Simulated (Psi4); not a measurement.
# MP2/def2-TZVPD (Cholesky decomposition, density fitting for correlation, cholesky tolerance 0.001, sweep point 6) run of CH6N+ (SMILES C[NH3+])

Aim: the vertical electron affinity of CH6N+ at MP2/def2-TZVPD (Cholesky decomposition, density fitting for correlation, cholesky tolerance 0.001, sweep point 6), from 2 runs. 

Program for the calculation: Psi4 1.11.

2 further runs of the same task are left out: 2 set aside as unsound or not needed.

## 1. The system as given

The species is CH6N+ (8 atoms), meant as a singlet with charge +1. SMILES: `C[NH3+]`. The coordinates come from a PBE0-D4/def2-TZVP relaxation.

Bond lengths: C1–N2 1.497 Å, C1–H3 1.087 Å, C1–H4 1.088 Å, C1–H5 1.087 Å, N2–H6 1.023 Å, N2–H7 1.023 Å, N2–H8 1.023 Å. Some angles: C1–N2–H6 111.4°, C1–N2–H7 111.4°, C1–N2–H8 111.4°, N2–C1–H3 108.5°, N2–C1–H4 108.5°, N2–C1–H5 108.5°, H6–N2–H7 107.4°, H6–N2–H8 107.4°, H7–N2–H8 107.4°, H3–C1–H4 110.4°.

## 2. The energy at MP2/def2-TZVPD (Cholesky decomposition, density fitting for correlation, cholesky tolerance 0.001, sweep point 6)

File job.dat:

```
memory 1600 mb

molecule geom {
  1 1
  C     -0.225100     0.293000    -0.663400
  N      0.218700    -0.284600     0.644500
  H     -0.041000    -0.440800    -1.444600
  H     -1.286800     0.519400    -0.597800
  H      0.345600     1.199300    -0.851500
  H      0.065500     0.371300     1.413900
  H      1.214900    -0.515300     0.632300
  H     -0.291800    -1.142300     0.866700
  symmetry c1
}

set {
  basis              def2-TZVPD
  puream             true
  scf_type           cd
  num_frozen_docc    2
  cholesky_tolerance 0.001
}

energy('mp2')
print_variables()
```

The run is started by

```console
psi4 job.dat job.out -n 1
```

job.out:

```text
[...]
  Running in c1 symmetry.
[...]
  Nuclear repulsion =   47.967518291850354
[...]
  Multiplicity = 1
[...]
  Nalpha       = 9
  Nbeta        = 9
[...]
    Number of basis functions: 128
[...]
   @RHF iter   1:   -95.54699936330249   -6.53259e-02   2.51026e-03 DIIS/ADIIS
[...]
   @RHF iter  10:   -95.61732362498825   -8.55493e-12   2.75038e-09 DIIS
[...]
    Orbital Energies [Eh]
    ---------------------
    Doubly Occupied:
       1A    -15.911688     2A    -11.490031     3A     -1.529212
       4A     -1.176546     5A     -0.987893     6A     -0.987883
       7A     -0.868515     8A     -0.781677     9A     -0.781600
[...]
  @RHF Final Energy:   -95.61732362498825
   => Energetics <=
    Nuclear Repulsion Energy =             47.9675182918503538
    One-Electron Energy =                -218.1395928685550984
    Two-Electron Energy =                  74.5547509517164997
    Total Energy =                        -95.6173236249882450
[...]
 Multipole Moments:
 ------------------------------------------------------------------------------------
     Multipole            Electronic (a.u.)      Nuclear  (a.u.)        Total (a.u.)
 ------------------------------------------------------------------------------------
 L = 1.  Multiply by 2.5417464519 to convert [e a0] to [Debye]
 Dipole X            :          0.3116021           -0.0591378            0.2524643
 Dipole Y            :         -0.4050458            0.0767526           -0.3282931
 Dipole Z            :          0.9167421           -0.1740875            0.7426546
 Magnitude           :                                                    0.8503237
[...]
```

Run time: 3.3 s. Hardware: 1 thread of Intel Xeon 6975P-C (Granite Rapids), shared host; peak memory 0.27 GiB.

## 3. Doublet neutral CH6N

File job.inp:

```
memory 1600 mb

molecule geom {
  0 2
  C     -0.225100     0.293000    -0.663400
  N      0.218700    -0.284600     0.644500
  H     -0.041000    -0.440800    -1.444600
  H     -1.286800     0.519400    -0.597800
  H      0.345600     1.199300    -0.851500
  H      0.065500     0.371300     1.413900
  H      1.214900    -0.515300     0.632300
  H     -0.291800    -1.142300     0.866700
  units angstrom
  symmetry c1
}

set basis def2-TZVPD
set reference uhf
set puream true
set scf_type cd
set num_frozen_docc 2
set cholesky_tolerance 0.001
set maxiter 150

E = energy('mp2')
print_variables()
```

The run is started by

```console
psi4 -n 1 job.inp job.out
```

job.out:

```text
[...]
  Running in c1 symmetry.
[...]
  Nuclear repulsion =   47.967518291850354
[...]
  Multiplicity = 2
[...]
  Nalpha       = 10
  Nbeta        = 9
[...]
    Number of basis functions: 128
[...]
   @UHF iter   1:   -95.62986243277577   -1.48189e-01   3.02707e-03 DIIS/ADIIS
[...]
   @UHF iter  13:   -95.73752100600164   -6.73310e-11   9.10904e-09 DIIS
[...]
   @S^2 Observed:                7.511851547E-01
[...]
    Orbital Energies [Eh]
    ---------------------
    Alpha Occupied:
       1A    -15.686929     2A    -11.304763     3A     -1.320374
       4A     -0.987670     5A     -0.770544     6A     -0.770523
       7A     -0.671753     8A     -0.594410     9A     -0.594342
      10A     -0.124774
    Alpha Virtual:
      11A      0.065732    12A      0.090296    13A      0.090338
      14A      0.144004    15A      0.145796    16A      0.145818
      17A      0.177630    18A      0.177684    19A      0.228929
      20A      0.233249    21A      0.233381    22A      0.270313
      23A      0.270471    24A      0.279303    25A      0.282834
[...]
  @UHF Final Energy:   -95.73752100600164
   => Energetics <=
    Nuclear Repulsion Energy =             47.9675182918503538
    One-Electron Energy =                -221.9304322151288034
    Two-Electron Energy =                  78.2253929172768068
    Total Energy =                        -95.7375210060016428
  UHF NO Occupations:
  HONO-2 :    8  A 1.9998248
  HONO-1 :    9  A 1.9998242
[...]
 Multipole Moments:
 ------------------------------------------------------------------------------------
     Multipole            Electronic (a.u.)      Nuclear  (a.u.)        Total (a.u.)
 ------------------------------------------------------------------------------------
 L = 1.  Multiply by 2.5417464519 to convert [e a0] to [Debye]
 Dipole X            :         -0.2750043           -0.0591378           -0.3341421
 Dipole Y            :          0.3583637            0.0767526            0.4351164
 Dipole Z            :         -0.8106278           -0.1740875           -0.9847153
 Magnitude           :                                                    1.1272273
[...]
```

Wall time 3.9 s (1 thread of Intel Xeon 6975P-C (Granite Rapids), shared host); peak memory 0.28 GiB.

## 4. Summary of results

At MP2/def2-TZVPD (Cholesky decomposition, density fitting for correlation, cholesky tolerance 0.001, sweep point 6), 2 core orbitals frozen:

```
                                                                        quantity         value
                                                     singlet CH6N+: total energy  -96.00017 Eh
                              singlet CH6N+: HOMO energy (Hartree–Fock orbitals)     -21.27 eV
                              singlet CH6N+: LUMO energy (Hartree–Fock orbitals)      -3.16 eV
                            singlet CH6N+: HOMO–LUMO gap (Hartree–Fock orbitals)      18.11 eV
                      singlet CH6N+: correlation energy (2 core orbitals frozen)    -382.8 mEh
                                              doublet neutral CH6N: total energy  -96.14033 Eh
doublet neutral CH6N: HOMO energy (Hartree–Fock orbitals) (highest over α and β)      -3.40 eV
 doublet neutral CH6N: LUMO energy (Hartree–Fock orbitals) (lowest over α and β)       1.65 eV
               doublet neutral CH6N: correlation energy (2 core orbitals frozen)    -402.8 mEh
                         doublet neutral CH6N: ⟨S²⟩ of the reference determinant         0.751
                             vertical electron affinity (to the doublet neutral)      3.814 eV
```

What this shows: At fixed nuclei the extra electron is bound by 3.81 eV (88 kcal/mol).
